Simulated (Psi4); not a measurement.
# AlH5O (Al(H2O)H3): wB97M-V/6-31G (sweep point 3)

What is the vertical electron affinity of AlH5O (Al(H2O)H3) at wB97M-V/6-31G (sweep point 3)? 

The calculation is run with Psi4 1.11.

## 1. Starting point

AlH5O has 7 atoms, charge 0, and is taken as a singlet. As SMILES, `[H][Al]([H])([H])<-[OH2]`. Geometry: a GFN2-xTB relaxation, a rough one for these elements and not checked as a minimum.

Bond lengths: Al1–O2 1.891 Å, O2–H3 0.965 Å, O2–H4 0.964 Å, Al1–H5 1.572 Å, Al1–H6 1.570 Å, Al1–H7 1.574 Å. Angles: Al1–O2–H3 124.8°, Al1–O2–H4 123.3°, O2–Al1–H5 95.5°, O2–Al1–H6 100.8°, O2–Al1–H7 95.1°, H3–O2–H4 111.4°, H5–Al1–H6 117.6°, H5–Al1–H7 120.1°, H6–Al1–H7 117.8°.

## 2. The energy at wB97M-V/6-31G (sweep point 3)

job.dat reads:

```
memory 1600 MB

molecule {
  Al     0.07213085    -0.11963856    -1.65917954
  O     -0.04712977     0.07201746     1.90684704
  H     -1.38838178    -0.60371081     2.94009260
  H      1.11108337     1.07370459     2.89371872
  H      3.03716783    -0.07579691    -1.84888914
  H     -1.39034710     2.35418301    -2.39906401
  H     -1.39452339    -2.70075878    -1.83352567
  units bohr
  symmetry c1
}

set {
  basis                6-31G
  puream               true
  scf_type             pk
  dft_radial_points    99
  dft_spherical_points 590
}

energy('wb97m-v')
```

Command:

```console
$ psi4 -i job.dat -o job.out -n 1
```

job.out, cut to the lines that bear on the results:

```text
[...]
  Running in c1 symmetry.
[...]
  Nuclear repulsion =   63.207489970542454
[...]
  Multiplicity = 1
[...]
  Nalpha       = 13
  Nbeta        = 13
[...]
    Number of basis functions: 32
[...]
   @RKS iter   1:  -320.44197425449033   -5.50844e-01   1.37057e-02 DIIS/ADIIS
[...]
   @RKS iter   7:  -320.52598023027224   -1.00560e-08   3.20104e-07 DIIS
[...]
    Orbital Energies [Eh]
    ---------------------
    Doubly Occupied:
       1A    -56.260358     2A    -19.453033     3A     -4.251278
       4A     -2.766570     5A     -2.762232     6A     -2.761955
       7A     -1.249846     8A     -0.754909     9A     -0.661835
      10A     -0.529311    11A     -0.460302    12A     -0.357225
      13A     -0.347248
[...]
  @RKS Final Energy:  -320.52598023027224
   => Energetics <=
    Nuclear Repulsion Energy =             63.2074899705424542
    One-Electron Energy =                -568.8610732503349254
    Two-Electron Energy =                 206.4708524270601515
    DFT Exchange-Correlation Energy =     -21.4512248076975709
    Empirical Dispersion Energy =           0.0000000000000000
    VV10 Nonlocal Energy =                  0.1079754301576856
    Total Energy =                       -320.5259802302722392
[...]
 Multipole Moments:
 ------------------------------------------------------------------------------------
     Multipole            Electronic (a.u.)      Nuclear  (a.u.)        Total (a.u.)
 ------------------------------------------------------------------------------------
 L = 1.  Multiply by 2.5417464519 to convert [e a0] to [Debye]
 Dipole X            :         -0.0296504           -0.0963490           -0.1259994
 Dipole Y            :          0.0464601            0.1666711            0.2131312
 Dipole Z            :          0.8587413            1.2985805            2.1573218
 Magnitude           :                                                    2.1714829
[...]
```

It took 50 s on 1 thread of Intel Xeon Platinum 8488C (Sapphire Rapids), shared host; peak memory 1.1 GiB.

## 3. The doublet anion at the same level

calc.in reads:

```
memory 1600 mb

molecule molecule1 {
  -1 2
  Al     0.07213085    -0.11963856    -1.65917954
  O     -0.04712977     0.07201746     1.90684704
  H     -1.38838178    -0.60371081     2.94009260
  H      1.11108337     1.07370459     2.89371872
  H      3.03716783    -0.07579691    -1.84888914
  H     -1.39034710     2.35418301    -2.39906401
  H     -1.39452339    -2.70075878    -1.83352567
  units au
  symmetry c1
}

set reference uks
set puream true
set scf_type pk
set dft_radial_points 99
set dft_spherical_points 590
set maxiter 150

e, wfn = energy("wb97m-v/6-31G", return_wfn=True)
```

Command:

```console
$ psi4 -i calc.in -o calc.out -n 1
```

calc.out, cut to the lines that bear on the results:

```text
[...]
  Running in c1 symmetry.
[...]
  Nuclear repulsion =   63.207489970542454
[...]
  Multiplicity = 2
[...]
  Nalpha       = 14
  Nbeta        = 13
[...]
    Number of basis functions: 32
[...]
   @UKS iter   1:  -320.31944892297355   -4.28319e-01   1.64982e-02 DIIS/ADIIS
[...]
   @UKS iter   9:  -320.46602666359297   -1.49377e-08   6.15933e-07 DIIS
[...]
   @S^2 Observed:                7.516071894E-01
[...]
    Orbital Energies [Eh]
    ---------------------
    Alpha Occupied:
       1A    -56.063575     2A    -19.201167     3A     -4.052739
       4A     -2.567034     5A     -2.564551     6A     -2.564361
       7A     -1.004830     8A     -0.509916     9A     -0.428074
      10A     -0.289487    11A     -0.271187    12A     -0.170831
      13A     -0.159763    14A      0.062411
    Alpha Virtual:
      15A      0.284621    16A      0.303497    17A      0.314477
      18A      0.377556    19A      0.384952    20A      0.457872
      21A      0.501145    22A      0.502430    23A      0.552240
      24A      1.118688    25A      1.153127    26A      1.169666
[...]
  @UKS Final Energy:  -320.46602666359297
   => Energetics <=
    Nuclear Repulsion Energy =             63.2074899705424542
    One-Electron Energy =                -574.3531166701300208
    Two-Electron Energy =                 212.0886703478878985
    DFT Exchange-Correlation Energy =     -21.5189215105962965
    Empirical Dispersion Energy =           0.0000000000000000
    VV10 Nonlocal Energy =                  0.1098511987030535
    Total Energy =                       -320.4660266635929133
[...]
 Multipole Moments:
 ------------------------------------------------------------------------------------
     Multipole            Electronic (a.u.)      Nuclear  (a.u.)        Total (a.u.)
 ------------------------------------------------------------------------------------
 L = 1.  Multiply by 2.5417464519 to convert [e a0] to [Debye]
 Dipole X            :          0.0468526           -0.0963490           -0.0494964
 Dipole Y            :         -0.1048837            0.1666711            0.0617874
 Dipole Z            :          0.3412781            1.2985805            1.6398586
 Magnitude           :                                                    1.6417685
[...]
```

It took 68 s on 1 thread of Intel Xeon Platinum 8488C (Sapphire Rapids), shared host; peak memory 1.1 GiB.

## 4. What came out

At wB97M-V/6-31G (sweep point 3):

| quantity | value |
| --- | --- |
| singlet AlH5O: total energy | -320.52598 Eh |
| singlet AlH5O: dipole moment | 5.52 D |
| singlet AlH5O: HOMO energy | -9.45 eV |
| singlet AlH5O: LUMO energy | 1.25 eV |
| singlet AlH5O: HOMO–LUMO gap | 10.69 eV |
| doublet anion: total energy | -320.46603 Eh |
| doublet anion: HOMO energy (highest over α and β) | 1.70 eV |
| doublet anion: LUMO energy (lowest over α and β) | 6.40 eV |
| doublet anion: ⟨S²⟩ | 0.752 |
| vertical electron affinity (to the doublet anion) | -1.631 eV |

In words: The anion lies 1.63 eV (157 kJ/mol) above the neutral: the electron isn't bound at this level, and such a value depends on the basis. Without diffuse functions anions come out too high. The HOMO (doublet anion) lies at positive energy, 1.70 eV; only total energies tell whether the electron is bound.
